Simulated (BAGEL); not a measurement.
# C2H5NS (SMILES [H]/N=C(/C)S) at PBE0/cc-pVDZ (density fitting with qzvpp-jkfit)

Aim: the energy change on altering one bond length of C2H5NS at PBE0/cc-pVDZ (density fitting with qzvpp-jkfit), from 2 runs. 

The calculation is run with BAGEL 1.2.2.

## (1) Starting point

C2H5NS: 9 atoms, total charge 0, spin state singlet. As SMILES, `[H]/N=C(/C)S`. The coordinates come from a PBE0-D4/def2-TZVP relaxation. This is one conformer, not always the lowest.

Bond lengths: C1–C2 1.494 Å, C2–N3 1.262 Å, C2–S4 1.781 Å, C1–H5 1.093 Å, C1–H6 1.093 Å, C1–H7 1.089 Å, N3–H8 1.019 Å, S4–H9 1.342 Å. Some angles: C1–C2–N3 121.1°, C1–C2–S4 116.7°, N3–C2–S4 122.2°, C2–C1–H5 110.6°, C2–C1–H6 110.6°, C2–C1–H7 108.9°, C2–N3–H8 112.9°, C2–S4–H9 97.8°, H5–C1–H6 107.8°, H5–C1–H7 109.5°.

## (2) A single-point energy at PBE0/cc-pVDZ (density fitting with qzvpp-jkfit)

File calc.json:

```json
{ "bagel": [

{
  "title": "molecule",
  "basis": "cc-pvdz.json",
  "df_basis": "qzvpp-jkfit",
  "angstrom": true,
  "geometry": [
    { "atom": "C", "xyz": [       0.539700,       0.823300,      -0.338400 ] },
    { "atom": "C", "xyz": [      -0.043800,      -0.522700,      -0.054500 ] },
    { "atom": "N", "xyz": [       0.371500,      -1.552400,      -0.654500 ] },
    { "atom": "S", "xyz": [      -1.341500,      -0.591100,       1.162800 ] },
    { "atom": "H", "xyz": [       0.969200,       1.255300,       0.568800 ] },
    { "atom": "H", "xyz": [      -0.231300,       1.507700,      -0.700900 ] },
    { "atom": "H", "xyz": [       1.316700,       0.718700,      -1.094000 ] },
    { "atom": "H", "xyz": [      -0.111800,      -2.401800,      -0.366400 ] },
    { "atom": "H", "xyz": [      -1.380200,       0.716700,       1.459800 ] }
  ]
},

{ "title": "ks", "xc_func": "pbe0" },

{ "title": "print", "file": "orbitals.molden", "orbitals": true }

]}
```

The basis set cc-pVDZ is read from a file made from the Basis Set Exchange's data (not shown).

Launch:

```console
$ BAGEL_NUM_THREADS=1 BAGEL calc.json > calc.out
```

Standard output:

```text
* using 1 threads per process

  ===============================================================
  ===============================================================

  *** Geometry ***

  { "atom" : "C", "xyz" : [      1.019885,      1.555812,     -0.639483 ] },
  { "atom" : "C", "xyz" : [     -0.082770,     -0.987760,     -0.102990 ] },
  { "atom" : "N", "xyz" : [      0.702033,     -2.933611,     -1.236826 ] },
  { "atom" : "S", "xyz" : [     -2.535068,     -1.117017,      2.197374 ] },
  { "atom" : "H", "xyz" : [      1.831523,      2.372173,      1.074876 ] },
  { "atom" : "H", "xyz" : [     -0.437094,      2.849140,     -1.324509 ] },
  { "atom" : "H", "xyz" : [      2.488202,      1.358146,     -2.067360 ] },
  { "atom" : "H", "xyz" : [     -0.211271,     -4.538744,     -0.692396 ] },
  { "atom" : "H", "xyz" : [     -2.608200,      1.354367,      2.758622 ] },

  Number of auxiliary basis functions:      445

  Since a DF basis is specified, we compute 2- and 3-index integrals:
    o Being stored without compression. Storage requirement is 0.026 GB

  Number of basis functions:       85
  Number of electrons      :       40

    * METHOD: MOLECULE                             0.46

  *** Kohn-Sham DFT ***

    * Removing 16780 points whose weight is below 1.00e-10
    * Grid points: 117374

  === Nuclear Repulsion ===
   154.7656820741

       - DIIS with orbital gradients will be used.

  === KS iteration (pbe0 / cc-pvdz.json) ===
      0       -502.05340465          0.10740773           0.57
      1       -474.44192117          0.16591524           0.49
      2       -498.44116129          0.12512089           0.49
      3       -519.82615226          0.13432165           0.51
      4       -529.96290386          0.05292160           0.47
      5       -528.36945672          0.06889512           0.48
      6       -531.36908241          0.03127782           0.48
      7       -531.46377577          0.02686316           0.51
      8       -531.75030336          0.01220957           0.49
      9       -531.85160737          0.00483182           0.48
     10       -531.85823707          0.00239915           0.49
     11       -531.86257085          0.00026344           0.51
     12       -531.86261337          0.00012227           0.50
     13       -531.86261856          0.00006106           0.49
     14       -531.86262073          0.00002255           0.47
     15       -531.86262100          0.00000450           0.47
     16       -531.86262101          0.00000131           0.50
     17       -531.86262102          0.00000018           0.48
     18       -531.86262102          0.00000012           0.49
     19       -531.86262102          0.00000003           0.49
     20       -531.86262102          0.00000001           0.49
    * SCF iteration converged.

    * Permanent dipole moment:
           (    0.192268,    -0.670738,    -0.315929) a.u.

    * METHOD: KS                                  12.05

    * METHOD: PRINT                                0.02

  ===============================================================
```

Wall time 13 s (1 thread of Intel Xeon Platinum 8259CL at 2.50GHz (Skylake/Cascade Lake), shared host); peak memory 0.47 GiB.

## (3) The distorted shape at the same level

File dft.json:

```json
{ "bagel" : [

{
  "title" : "molecule",
  "basis" : "cc-pvdz.json",
  "df_basis" : "qzvpp-jkfit",
  "angstrom" : true,
  "geometry" : [
    { "atom" : "C", "xyz" : [    1.188554,    0.857500,   -0.947054 ] },
    { "atom" : "C", "xyz" : [    0.605054,   -0.488500,   -0.663154 ] },
    { "atom" : "N", "xyz" : [    1.020354,   -1.518200,   -1.263154 ] },
    { "atom" : "S", "xyz" : [   -1.341500,   -0.591100,    1.162800 ] },
    { "atom" : "H", "xyz" : [    1.618054,    1.289500,   -0.039854 ] },
    { "atom" : "H", "xyz" : [    0.417554,    1.541900,   -1.309554 ] },
    { "atom" : "H", "xyz" : [    1.965554,    0.752900,   -1.702654 ] },
    { "atom" : "H", "xyz" : [    0.537054,   -2.367600,   -0.975054 ] },
    { "atom" : "H", "xyz" : [   -1.380200,    0.716700,    1.459800 ] }
  ]
},
{ "title" : "ks", "xc_func" : "pbe0" },
{ "title" : "print", "file" : "orbitals.molden", "orbitals" : true }

]}
```

The basis set cc-pVDZ is read from a file made from the Basis Set Exchange's data (not shown).

Launch:

```console
$ BAGEL_NUM_THREADS=1 BAGEL dft.json > dft.out
```

Standard output:

```text
* using 1 threads per process

  ===============================================================
  ===============================================================

  *** Geometry ***

  { "atom" : "C", "xyz" : [      2.246042,      1.620440,     -1.789673 ] },
  { "atom" : "C", "xyz" : [      1.143386,     -0.923131,     -1.253179 ] },
  { "atom" : "N", "xyz" : [      1.928190,     -2.868982,     -2.387015 ] },
  { "atom" : "S", "xyz" : [     -2.535068,     -1.117017,      2.197374 ] },
  { "atom" : "H", "xyz" : [      3.057679,      2.436802,     -0.075313 ] },
  { "atom" : "H", "xyz" : [      0.789063,      2.913769,     -2.474698 ] },
  { "atom" : "H", "xyz" : [      3.714359,      1.422775,     -3.217550 ] },
  { "atom" : "H", "xyz" : [      1.014885,     -4.474116,     -1.842585 ] },
  { "atom" : "H", "xyz" : [     -2.608200,      1.354367,      2.758622 ] },

  Number of auxiliary basis functions:      445

  Since a DF basis is specified, we compute 2- and 3-index integrals:
    o Being stored without compression. Storage requirement is 0.026 GB

  Number of basis functions:       85
  Number of electrons      :       40

    * METHOD: MOLECULE                             0.43

  *** Kohn-Sham DFT ***

    * Removing 15522 points whose weight is below 1.00e-10
    * Grid points: 118632

  === Nuclear Repulsion ===
   132.8421800943

       - DIIS with orbital gradients will be used.

  === KS iteration (pbe0 / cc-pvdz.json) ===
      0       -504.37650757          0.09434997           0.89
      1       -477.38611731          0.16040707           0.49
      2       -500.61453797          0.11967857           0.53
      3       -520.68041628          0.12515786           0.47
      4       -528.90241620          0.05030411           0.51
      5       -527.05937727          0.06514423           0.47
      6       -531.50903815          0.02120348           0.47
      7       -531.71195978          0.01011508           0.56
      8       -531.74900702          0.00524825           0.66
      9       -531.78127834          0.00202152           0.48
     10       -531.78468946          0.00101468           0.49
     11       -531.78517561          0.00040319           0.49
     12       -531.78529626          0.00008513           0.48
     13       -531.78529993          0.00002497           0.49
     14       -531.78530030          0.00000572           0.48
     15       -531.78530032          0.00000303           0.48
     16       -531.78530033          0.00000235           0.47
     17       -531.78530033          0.00000035           0.49
     18       -531.78530033          0.00000029           0.48
     19       -531.78530033          0.00000008           0.47
     20       -531.78530033          0.00000003           0.47
     21       -531.78530033          0.00000001           0.48
    * SCF iteration converged.

    * Permanent dipole moment:
           (   -0.727399,    -0.567839,     0.577007) a.u.

    * METHOD: KS                                  12.78

    * METHOD: PRINT                                0.02

  ===============================================================
```

Run time: 14 s. Hardware: 1 thread of Intel Xeon Platinum 8259CL at 2.50GHz (Skylake/Cascade Lake), shared host; peak memory 0.47 GiB.

## (4) Outcome

At PBE0/cc-pVDZ (density fitting with qzvpp-jkfit):

| quantity | value |
| --- | --- |
| first shape: total energy | -531.86262 Eh |
| first shape: dipole moment | 1.95 D |
| first shape: HOMO energy | -7.18 eV |
| first shape: LUMO energy | 0.25 eV |
| first shape: HOMO–LUMO gap | 7.43 eV |
| distorted shape: total energy | -531.78530 Eh |
| distorted shape: dipole moment | 2.77 D |
| distorted shape: HOMO energy | -6.41 eV |
| distorted shape: LUMO energy | -2.75 eV |
| distorted shape: HOMO–LUMO gap | 3.65 eV |
| energy change with the C2–S4 bond stretched from 1.781 to 2.671 Å | 2.104 eV |

In words: One bond (distorted shape) is far stretched, which a spin-restricted single reference describes badly; a broken-symmetry solution may lie lower. With the C2–S4 bond stretched from 1.781 to 2.671 Å the energy rises by 2.10 eV (49 kcal/mol). The first shape isn't relaxed at this level, so the change isn't measured from a minimum. A restricted reference can't describe the breaking bond well at this length.
